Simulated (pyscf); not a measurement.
Hydride transfer with ring opening: H₃C–O⁻ (SMILES C[O-]) + C₂H₄O (SMILES C1CO1) → H₂C=O (SMILES C=O) + H₃C–CH₂–O⁻ (SMILES CC[O-])

Gas phase, singlet surface, charge -1. Bonds broken: C1–H3, C6–O8. Bonds formed: H3–C6. Optimised with ωB97X-D3(BJ)/def2-SVPD in PySCF.

Transition state (Å):

```xyz
12

C     -2.2719    -0.9702     0.6385
O     -3.1533    -0.1348     1.0792
H     -1.2183    -0.4257     0.2658
H     -2.5057    -1.5388    -0.3084
H     -1.8133    -1.6951     1.3721
C     -0.5442     0.8937    -0.1040
C      0.8820     0.9579     0.2464
O      0.7622     2.2388    -0.2388
H     -1.2813     1.3736     0.5447
H     -0.7883     0.7966    -1.1620
H      1.1040     0.8618     1.3301
H      1.5492     0.2751    -0.3240
```

One imaginary mode, 859i cm⁻¹; descent along it reached the two sides named, in the forms told below.

| bond | change | reactant side (Å) | saddle | product side |
|---|---|---|---|---|
| C1–H3 | breaks | 1.139 | 1.243 | 3.1 |
| C6–O8 | breaks | 1.444 | 1.880 | 2.423 |
| H3–C6 | forms | 2.8 | 1.527 | 1.111 |

Electronic energies relative to the separated reactants (kcal/mol):

```tsv
level	barrier	reaction energy	reverse barrier
ωB97X-D3(BJ)/def2-TZVPD	14.3	-21.6	35.9
PBE/def2-TZVPD	-1.4	-21.3	19.9
r²SCAN/def2-TZVPD	0.1	-21.5	21.6
B3LYP-D3(BJ)/def2-TZVPD	4.4	-24.5	28.9
PBE0-D3(BJ)/def2-TZVPD	6.5	-20.2	26.8
M06-2X/def2-TZVPD	14.5	-19.5	34.0
ωB97M-D3(BJ)/def2-TZVPD	12.8	-23.2	36.0
HF/def2-TZVPD	29.6	-26.4	56.0
```

With ωB97M-D3(BJ)/def2-TZVPD energies and thermal terms (ideal gas, 1 atm, RRHO with modes under 100 cm⁻¹ raised to 100, one conformer, R ln 2 for rigid chiral ones), in kcal/mol:

| T (K) | ΔH‡ | ΔG‡ | ΔH | ΔG |
|---|---|---|---|---|
| 298 | 11.8 | 21.1 | -24.0 | -25.3 |
| 600 | 12.6 | 30.1 | -23.6 | -26.7 |
| 900 | 13.4 | 38.7 | -23.5 | -28.3 |
| 1200 | 14.2 | 47.0 | -23.4 | -30.0 |

On the reactant side the descent ends in an ion–molecule complex of the intact reactants, 12.0 kcal/mol under the separated species and 26.3 kcal/mol under the saddle at ωB97X-D3(BJ)/def2-TZVPD. On the product side the descent ends in a complex (not fully relaxed), 6.6 kcal/mol under the separated species and 42.4 kcal/mol under the saddle at ωB97X-D3(BJ)/def2-TZVPD. At PBE the saddle lies under the separated reactants, which points to a path from their complex (located at ωB97X-D3(BJ) alone). oxirane lies 26.6 kcal/mol over its isomer H₃C–CH=O (electronic energy, ωB97M-D3(BJ)). One saddle was located; it need not be the lowest between these sides.
